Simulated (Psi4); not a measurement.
# PBE/aug-pcseg-1 (sweep point 2) run of H3PO (SMILES O=[PH3])

Aim: the vertical ionisation energy of H3PO at PBE/aug-pcseg-1 (sweep point 2), from 2 runs. The job is set up through a Python script.

Program for the calculation: Psi4 1.11.

### 1 Starting point

The species is H3PO (5 atoms), meant as a singlet with charge 0. As SMILES, `O=[PH3]`. The coordinates come from a GFN2-xTB relaxation.

Bond lengths: O1–P2 1.453 Å, P2–H3 1.388 Å, P2–H4 1.387 Å, P2–H5 1.387 Å. Angles: O1–P2–H3 115.2°, O1–P2–H4 115.3°, O1–P2–H5 115.2°, H3–P2–H4 103.2°, H3–P2–H5 103.0°, H4–P2–H5 103.2°.

### 2 The energy at PBE/aug-pcseg-1 (sweep point 2)

File job.py:

```python
import psi4

psi4.set_memory('1600 MB')
psi4.set_num_threads(1)
psi4.core.set_output_file('run.log', False)

mol = psi4.geometry("""
0 1
O     -1.381960    -0.328270     0.532950
P     -0.058510    -0.014650     0.022530
H      0.807060     0.564860     0.939400
H      0.663660    -1.098320    -0.454890
H     -0.030250     0.876380    -1.039990
units angstrom
symmetry c1
""")

psi4.set_options({
    'reference': 'rks',
    'puream': True,
    'scf_type': 'pk',
    'dft_radial_points': 99,
    'dft_spherical_points': 590,
})

e = psi4.energy("pbe/aug-pcseg-1", molecule=mol)
print('E =', round(e, 9))
```

Command:

```
$ python job.py
```

run.log:

```text
[...]
  Running in c1 symmetry.
[...]
  Nuclear repulsion =   66.903001425581039
[...]
  Multiplicity = 1
[...]
  Nalpha       = 13
  Nbeta        = 13
[...]
    Number of basis functions: 77
[...]
   @RKS iter   1:  -417.81866838423690    1.78405e-01   1.05420e-02 ADIIS/DIIS
[...]
   @RKS iter   9:  -418.09584085722281   -6.93944e-09   1.17270e-07 DIIS
[...]
    Orbital Energies [Eh]
    ---------------------
    Doubly Occupied:
       1A    -76.368397     2A    -18.708457     3A     -6.377928
       4A     -4.597524     5A     -4.597312     6A     -4.597310
       7A     -0.907943     8A     -0.596779     9A     -0.412741
      10A     -0.412407    11A     -0.347162    12A     -0.253266
      13A     -0.253212
[...]
  @RKS Final Energy:  -418.09584085722281
   => Energetics <=
    Nuclear Repulsion Energy =             66.9030014255810386
    One-Electron Energy =                -709.8832310509081935
    Two-Electron Energy =                 257.6531399805527371
    DFT Exchange-Correlation Energy =     -32.7687512124483362
    Empirical Dispersion Energy =           0.0000000000000000
    VV10 Nonlocal Energy =                  0.0000000000000000
    Total Energy =                       -418.0958408572228109
[...]
 Multipole Moments:
 ------------------------------------------------------------------------------------
     Multipole            Electronic (a.u.)      Nuclear  (a.u.)        Total (a.u.)
 ------------------------------------------------------------------------------------
 L = 1.  Multiply by 2.5417464519 to convert [e a0] to [Debye]
 Dipole X            :         -0.9984007            2.2501042            1.2517035
 Dipole Y            :         -0.2409459            0.5367392            0.2957934
 Dipole Z            :          0.3847307           -0.8676454           -0.4829147
 Magnitude           :                                                    1.3738493
[...]
```

The script printed:

```text
E = -418.095840857
```

Wall time 11 s (1 thread of Intel Xeon Platinum 8488C (Sapphire Rapids), shared host); peak memory 0.9 GiB.

### 3 The doublet cation, same level

File h3op.py:

```python
import psi4

psi4.set_memory(1600000000)
psi4.set_num_threads(1)
psi4.core.set_output_file('h3op.out', False)

molecule = psi4.geometry("""
1 2
O     -1.381960    -0.328270     0.532950
P     -0.058510    -0.014650     0.022530
H      0.807060     0.564860     0.939400
H      0.663660    -1.098320    -0.454890
H     -0.030250     0.876380    -1.039990
symmetry c1
""")

psi4.set_options({
    'basis': 'aug-pcseg-1',
    'reference': 'uks',
    'puream': True,
    'scf_type': 'pk',
    'dft_radial_points': 99,
    'dft_spherical_points': 590,
    'maxiter': 150,
})

result, w = psi4.energy("pbe", return_wfn=True)
print(f'total energy {result:.8f} hartree = {result * 27.211386:.5f} eV')
```

Command:

```
$ python h3op.py
```

h3op.out:

```text
[...]
  Running in c1 symmetry.
[...]
  Nuclear repulsion =   66.903001425581039
[...]
  Multiplicity = 2
[...]
  Nalpha       = 13
  Nbeta        = 12
[...]
    Number of basis functions: 77
[...]
   @UKS iter   1:  -417.57595534856841    4.21118e-01   6.79216e-03 ADIIS/DIIS
[...]
   @UKS iter  17:  -417.69160568825902   -9.03185e-10   6.86495e-07 DIIS
[...]
   @S^2 Observed:                7.534817912E-01
[...]
    Orbital Energies [Eh]
    ---------------------
    Alpha Occupied:
       1A    -76.658633     2A    -19.103056     3A     -6.674405
       4A     -4.895550     5A     -4.893118     6A     -4.891100
       7A     -1.284667     8A     -0.890255     9A     -0.730788
      10A     -0.698301    11A     -0.688604    12A     -0.624623
      13A     -0.579950
    Alpha Virtual:
      14A     -0.290874    15A     -0.243252    16A     -0.234350
      17A     -0.227512    18A     -0.141437    19A     -0.138135
      20A     -0.111367    21A     -0.107851    22A     -0.097959
      23A     -0.087836    24A     -0.058072    25A     -0.055313
[...]
  @UKS Final Energy:  -417.69160568825902
   => Energetics <=
    Nuclear Repulsion Energy =             66.9030014255810386
    One-Electron Energy =                -701.7020916472811223
    Two-Electron Energy =                 249.5505840031333946
    DFT Exchange-Correlation Energy =     -32.4430994696923136
    Empirical Dispersion Energy =           0.0000000000000000
    VV10 Nonlocal Energy =                  0.0000000000000000
    Total Energy =                       -417.6916056882590169
[...]
 Multipole Moments:
 ------------------------------------------------------------------------------------
     Multipole            Electronic (a.u.)      Nuclear  (a.u.)        Total (a.u.)
 ------------------------------------------------------------------------------------
 L = 1.  Multiply by 2.5417464519 to convert [e a0] to [Debye]
 Dipole X            :         -0.9561871            2.2501042            1.2939171
 Dipole Y            :         -0.3630004            0.5367392            0.1737388
 Dipole Z            :          0.3459679           -0.8676454           -0.5216775
 Magnitude           :                                                    1.4058997
[...]
```

On the terminal:

```text
total energy -417.69160569 hartree = -11365.96751 eV
```

It took 21 s on 1 thread of Intel Xeon Platinum 8488C (Sapphire Rapids), shared host; peak memory 0.9 GiB.

### 4 Summary of results

At PBE/aug-pcseg-1 (sweep point 2):

| quantity | value |
| --- | --- |
| singlet H3PO: total energy | -418.09584 Eh |
| singlet H3PO: dipole moment | 3.49 D |
| singlet H3PO: HOMO energy | -6.89 eV |
| singlet H3PO: LUMO energy | -1.00 eV |
| singlet H3PO: HOMO–LUMO gap | 5.89 eV |
| doublet cation: total energy | -417.69161 Eh |
| doublet cation: HOMO energy (highest over α and β) | -15.38 eV |
| doublet cation: LUMO energy (lowest over α and β) | -15.09 eV |
| doublet cation: ⟨S²⟩ | 0.753 |
| vertical ionisation energy (to the doublet cation) | 11.000 eV |

**Reading.** Removing an electron at fixed nuclei costs 11.00 eV (254 kcal/mol). −ε(HOMO) before ionisation, 6.89 eV, is 4.11 eV below this ionisation energy.
